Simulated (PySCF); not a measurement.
The molecule LiF, closed-shell singlet (the spin of the measured ground state).

Seven points along R, fitted to fifth degree in 1/R; most abundant isotopes. Runs in def2 and cc sets follow the lowest solution found near the PBE0 minimum. The singlet is held restricted.

Rows in 6-31G* carry no dispersion term and start afresh at each structure (6-31G* with six Cartesian d functions).

Run with PySCF for 6-31G* rows. Values without a source in brackets are computed.

Energies at B3LYP/6-31G*:

```
R (Å)       E (hartree)
--------  -------------
1.454525  -107.41354578
1.493625  -107.41629483
1.529597  -107.41747526
1.570261  -107.41754319
1.610925  -107.41653724
1.657846  -107.41434822
1.712586  -107.41074866
```

Question: With a reduced mass of 5.1238 u, find the minimum, the force constant and the constants.

Answer: A fifth-degree polynomial in 1/R puts the minimum at r_e = 1.5518 Å with force constant 314 N/m. Then ω_e = (1/2πc)√(k/μ) = 1020 cm⁻¹ and B_e = h/(8π²cμr_e²) = 1.366 cm⁻¹; the cubic and quartic terms give α_e = 0.022 and ω_e x_e = 13 cm⁻¹.
